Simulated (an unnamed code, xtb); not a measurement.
Molecule: hydrogen fluoride, HF, charge 0, multiplicity 1. SMILES: F

Atoms: F1, H2. Bonds: F1-H2.

Optimised bond lengths (Å) and angles (degrees) at several levels: GFN2-xTB with xtb; HF/def2-TZVP with the unnamed code; r2SCAN/def2-TZVP with the unnamed code; B3LYP-D3(BJ)/def2-TZVP with the unnamed code; MP2/def2-TZVP with the unnamed code.

```json
[
 {"coordinate": "F1-H2", "GFN2-xTB": "0.933", "HF/def2-TZVP": "0.900", "r2SCAN/def2-TZVP": "0.923", "B3LYP-D3(BJ)/def2-TZVP": "…", "MP2/def2-TZVP": "0.922"}
]
```

What belongs in the gaps?


- F1-H2, B3LYP-D3(BJ)/def2-TZVP: 0.925
